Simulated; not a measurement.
System: C$_{2}$H$_{6}$ClSi, charge 0, multiplicity 2. It need not be the lowest isomer of its formula. SMILES: C[Si](C)Cl
Geometry: optimised at B3LYP-D3(BJ)/def2-TZVP.


Quantity: enthalpy of formation at 298 K (from the atomisation energy, B3LYP-D3(BJ)/def2-TZVP harmonic zero-point and thermal terms from the program, and the atoms' enthalpies of formation in the G2/97 table, which holds older values for B and Si; no spin-orbit terms, and no core term in the frozen-core levels), in kcal/mol. Correlated levels leave the core frozen unless marked. UHF or UKS for open shells. No spin-orbit coupling. No relativistic terms. The coupled-cluster limit lacks core correlation, which all-electron functionals hold. Basis-set limits of correlation are two-point, X^-3; Hartree-Fock from the larger set. [CCSD(T)-MP2]/basis is that difference in the basis named.

| level | program | enthalpy of formation at 298 K (kcal/mol) | minus last row |
|---|---|---|---|
| PBE0-D4/def2-TZVPD | unnamed code + dftd4 | -30.7 | -4.4 |
| r2SCANh/def2-TZVPD | unnamed code | -28.2 | -1.9 |
| RPA@PBE/cc-pV(Q+d)Z | unnamed code | 21.9 | 48.2 |
| RI-MP2/CBS(aug-cc-pV(T+d)Z,aug-cc-pV(Q+d)Z) | unnamed code | -35.5 | -9.2 |
| CCSD/STO-3G | unnamed code | -89.2 | -62.9 |
| CCSD/6-31G | unnamed code | 118.1 | 144.4 |
| RI-MP2/CBS(cc-pV(T+d)Z,cc-pV(Q+d)Z)+[CCSD(T)-MP2]/cc-pV(T+d)Z | unnamed code | -26.3 | 0.0 |
